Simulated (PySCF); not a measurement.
# TDDFT excited states: C4H4O2

Compound: C4H4O2.
SMILES: `C#CC(=O)OC`

The calculation used TDDFT PBE0/def2-SVPD, vertical, gas phase, core orbitals frozen in the response in PySCF 2.14.0, density-fitted response routines. The structure is a single GFN2-xTB conformer in the gas phase; no vibrational or solvent corrections. Torsions of this conformer, `[CH:1]#[C:2][C:3](=[O:4])[O:5][CH3:6]`: C2–C3–O5–C6 180°.

```csv
state,λ (nm),E (eV),f,symmetry,"main configurations (H = HOMO, L = LUMO)"
S1,251.0,4.94,0.0000,–,H→L (98%)
S2,213.0,5.82,0.0002,–,H-3→L (97%)
S3,200.8,6.17,0.087,A′,"H-1→L (75%), H→L+1 (18%)"
S4,179.9,6.89,0.092,A′,H-2→L (92%)
S5,173.6,7.14,0.0003,–,H-1→L+1 (92%)
S6,161.5,7.68,0.0003,–,H-4→L (96%)
S7,156.1,7.94,0.067,A′,"H→L+2 (55%), H→L+1 (31%), H-3→L+1 (8%)"
S8,152.5,8.13,0.050,A′,"H→L+2 (33%), H-3→L+1 (25%), H→L+1 (24%)"
```

Triplets (Tamm–Dancoff): T1 4.47 eV, H→L (95%); T2 4.57 eV, H-1→L (88%); T3 5.35 eV, H-2→L (85%).

The lowest singlet comes at 251 nm (477 kJ/mol) in the ultraviolet; it is dark (f under 0.0005); its leading configuration is HOMO→LUMO (98%). The strongest level in the table is S4 at 6.89 eV (180 nm, f = 0.092). Löwdin shares by element: HOMO oxygen 51%, carbon 42% or more; LUMO carbon 63% or more, oxygen 21% or more (atoms not listed hold the other 16%). Of the 8 states listed, 4 reach f = 0.01 and 4 stay under 0.0005. The oscillator strengths of these states sum to 0.297; summed over the whole spectrum of an exact calculation they would give the number of electrons, 44 (Thomas–Reiche–Kuhn). Weighted by f, the mean energy of these states is 7.13 eV. No computed singlet lies in the visible range (380 to 750 nm); the lowest, at 251 nm, stands 1.68 eV above its violet end (3.26 eV). Symmetry labels in Cs follow from the direction of the transition dipole and are given only for states with f of 0.002 or more. Singlets were solved by full linear response, triplets in the Tamm–Dancoff approximation.

Time: 18 s of wall time. Hardware: x86-64 server, one thread, no GPU, shared host.
